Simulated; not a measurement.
Two structures of C$_{2}$H$_{5}$FO, closed shell, reached by relaxing down either side of one saddle point (PBE0-D4/def2-TZVP). Energies are electronic, without zero-point energy. Computed with an electronic-structure code (basis: def2-TZVPP and def2-QZVPP); correlated methods freeze the cores. Extrapolation: Hartree–Fock as exp(−7.88 √X), correlation as X^−2.97. First:

H1  (-0.421, 1.027, 0.504)
C2  (0.574, 0.584, 0.517)
C3  (0.618, -0.692, -0.243)
H4  (1.597, -1.206, -0.276)
O5  (-0.321, -1.195, -0.814)
H6  (-1.754, -0.381, -0.730)
F7  (-2.495, 0.193, -0.594)
H8  (1.307, 1.275, 0.090)
H9  (0.895, 0.394, 1.546)
(Å)

Second:

H1  (-1.225, 0.482, 0.860)
C2  (0.707, 0.544, 0.218)
C3  (0.478, -0.715, -0.157)
H4  (0.667, -1.555, 0.505)
O5  (-0.007, -1.134, -1.333)
H6  (-0.178, -0.378, -1.907)
F7  (-2.126, 0.628, 1.073)
H8  (0.546, 1.384, -0.449)
H9  (1.138, 0.743, 1.190)
(Å)

(1) Which bonds change from the first to the second?

(2) Give the saddle point's structure and its height above each. (To be estimated.)

No T1 diagnostic of these runs exceeds 0.019.

Results:

(1) C₂H₄O (CC=O) + HF → C₂H₄O (C=CO) + HF; bonds formed: H1–F7, O5–H6; bonds broken: H1–C2, H6–F7.

(2) The calculation gives: 41.01 kcal/mol above the first and 27.18 kcal/mol above the second (CCSD(T) at an estimated basis limit (MP2 extrapolated from triple and quadruple zeta, plus CCSD(T) − MP2 in triple zeta)).
```xyz
9
angstrom
H -0.7901 0.5778 0.5257
C 0.5395 0.5179 0.4845
C 0.5646 -0.7125 -0.1835
H 1.2624 -1.5127 0.0752
O -0.3065 -1.0289 -1.0587
H -1.1181 -0.3447 -0.8874
F -1.8575 0.4797 -0.1167
H 0.4932 1.3945 -0.1641
H 1.2126 0.6290 1.3251
```

For scale, one of the runs: CCSD(T)/def2-TZVPP, 194 basis functions, launched by `dft run in.yaml --threads 4 --pin off --events-out ev --progress --plain --max-ram 9574MiB`. The run took 41 s on 4 CPU threads of a Oxide Virtual Turin-like (shared host), with 2.4 GiB of host memory at its peak.
